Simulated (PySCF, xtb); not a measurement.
Bonds broken one at a time in the series ethynyl-X. Gas-phase values, no solvent. One relaxed conformer stands for each flexible species; it need not be the lowest. Strings in code marks are SMILES.

Quantity: homolytic bond dissociation enthalpy at 298 K (no spin–orbit term), in eV. Enthalpy corrections at 298 K come from GFN2-xTB frequencies (xtb).

A: C–Si bond of `C#C[SiH3]`, giving `[C]#C` and `[SiH3]`
B: C–C bond of `C#CC=O`, giving `[CH]=O` and `[C]#C`
C: C–S bond of `C#CS`, giving `[C]#C` and `[SH]`
D: C–C bond of `C#CC(=O)O`, giving `O=[C]O` (O–C–O–H torsion 0°) and `[C]#C`
E: N–C bond of `C#CN(C)C`, giving `C#C[N]C` and `[CH3]`
F: C–S bond of `C#CSC`, giving `C[S]` and `[C]#C`

### Question
Put the candidates in order of homolytic bond dissociation enthalpy at 298 K (no spin–orbit term), lowest first, for B3LYP/6-311+G** // PBE-D3(BJ)/def2-TZVP (PySCF).

### Answer
E (2.51 eV), F (4.46 eV), C (4.49 eV), B (4.91 eV), D (5.20 eV), A (5.34 eV)
